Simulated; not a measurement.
Zinc-blende CuCl, treated with r²SCAN (plane waves, PAW).

Settings: plane-wave cutoff 560 eV, 12×12×12 k mesh, Fermi–Dirac smearing 0.01 eV, no spin polarisation, scalar-relativistic PAW data made under PBE.

On both sides of the equilibrium volume: at 18.836 Å³/atom the pressure is 1.20 GPa and the direct gap at Γ 1.015 eV; at 19.605 Å³/atom they are -1.08 GPa and 0.929 eV. The fitted bulk modulus is 56.9 GPa.

Question: Work out the volume deformation potential of this gap and its pressure coefficient, in two ways.

Answer: a_V = dE_g/d ln V = (0.929 − 1.015)/ln(19.605/18.836) = -2.15 eV. Since dP = −B d ln V, dE_g/dP = −a_V/B = 38 meV/GPa. Straight from the pressures: (1.015 − 0.929)/(1.20 − (-1.08)) = 38 meV/GPa. At this level and over this range the gap at Γ widens under pressure.
